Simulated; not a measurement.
in.yaml

```yaml
crystal:
  periodic: [false, false, false]
  atoms:
    - {symbol: C, position_ang: [0.000000, 0.000000, 1.069273]}
    - {symbol: P, position_ang: [0.000000, 0.000000, -0.479383]}
    - {symbol: Ge, position_ang: [0.000000, 0.000000, -2.729648]}
    - {symbol: H, position_ang: [0.000000, 0.000000, 2.139758]}
basis:
  gaussian: {orbitals: 6-31G}
magnetization: {spin_polarized: false, initial_magnetization: 2}
hamiltonian: {xc: hf}
output: {forces: true, orbitals: {seedname: orbitals}}
```

```sh
$ dft run in.yaml --threads 1 --pin off --events-out ev --progress --plain --max-ram 2393MiB
```

Log:

```
549 factors; integrals over basis functions are off by at most 2.8e-4 eV
mean field evaluation 1: about -66775.2547 eV, gradient 1.6e1 eV
mean field evaluation 2: about -66775.3408 eV, gradient 1.6e1 eV
mean field evaluation 4: about -66776.8072 eV, gradient 2.7e0 eV
mean field evaluation 8: about -66777.0380 eV, gradient 9.5e-1 eV
mean field evaluation 16: about -66722.6744 eV, gradient 9.3e1 eV
mean field -66777.05067492 eV, -2454.0113491927 hartree, gradient 8.9e-6 eV, S^2 2.000000; 0 other end points of the search recorded, 0 dependent functions left out
the calculation of the forces begins
reference -66777.05067492 eV, -2454.0113491927 hartree; 28, 26 occupied and 25, 27 virtual orbitals, 549 factors
Total energy: -66777.05067492 eV, -2454.0113491927 hartree
Atom 0 at     0.000000     0.000000     1.069273 Å, force    -0.000000     0.000000     0.185646 eV/Å
Atom 1 at     0.000000     0.000000    -0.479383 Å, force     0.000000     0.000000     3.455759 eV/Å
Atom 2 at     0.000000     0.000000    -2.729648 Å, force    -0.000000    -0.000000    -3.128535 eV/Å
Atom 3 at     0.000000     0.000000     2.139758 Å, force    -0.000000    -0.000000    -0.512869 eV/Å
Dipole moment:     0.000000    -0.000000     0.567255 e Å
```

Forces (eV/Å):
```
C    0.000  0.000  0.186
P    0.000  0.000  3.456
Ge   0.000  0.000 -3.129
H    0.000  0.000 -0.513
```

Ran on 1 thread of Arm Neoverse V2, shared host: 1.2 s wall, 0.18 GiB peak host memory.
